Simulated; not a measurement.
# H₂SO (triplet): trial inputs and their diagnosis at distance O1–H3 along a hydrogen transfer = 0.960 Å

1 input is run for H₂SO (triplet) as typed; the log has to tell whether the result can be used and what must change.

The runs use an electronic-structure code, Gaussian basis; the settings change from run to run.

**1. What is computed**

The geometry derives from fragments relaxed apart (PBE0/def2-TZVP) and kept rigid, so it is no stationary point. A hydrogen atom is moved between rigid fragments.

4 atoms, charge 0, spin multiplicity 3.

Atoms are counted from 1 here; the program's logs count them from 0.

Bond lengths: O1–H2 0.960 Å, O1–H3 0.960 Å. Angles: H2–O1–H3 105.1°.

As a file:

```xyz
4
H2OS
O    -0.93156   -0.23164    0.00000
H    -1.18086    0.69493    0.00000
H     0.02797   -0.23164    0.00000
S     2.08445   -0.23164    0.00000
```

**2. Attempt 1**

in.yaml reads:

```yaml
crystal:
  periodic: [false, false, false]
  atoms:
    - {symbol: O, position_ang: [-0.931555, -0.231644, 0.000000]}
    - {symbol: H, position_ang: [-1.180864, 0.694932, 0.000000]}
    - {symbol: H, position_ang: [0.027974, -0.231644, 0.000000]}
    - {symbol: S, position_ang: [2.084445, -0.231644, 0.000000]}
basis:
  gaussian: {orbitals: STO-3G}
magnetization: {spin_polarized: false, initial_magnetization: 3}
correlation: {active_space: {window: {electrons: 8, orbitals: 5}, states: [{multiplicity: 3, weights: [1, 0.5, 1]}]}}
output: {forces: true}
```

Command:

```console
dft run in.yaml --threads 1 --pin off --events-out ev --progress --plain --max-ram 2393MiB
```

Log:

```text
Error: a molecule whose nuclei and cores have a total charge of 26 cannot have a net charge of 0 together with 3 unpaired electrons
```

Wall time 0.03 s (1 thread of Arm Neoverse V2, shared host).

**Diagnosis.** The run was refused. The number of unpaired electrons doesn't fit the electron count. Cure: make charge and initial_magnetization agree.

**3. How the runs ended**

| attempt | level | ended | cause | time |
| --- | --- | --- | --- | --- |
| 1 | CASSCF(8,5)/STO-3G | refused | the number of unpaired electrons doesn't fit the electron count | 0.03 s |

1 refused.
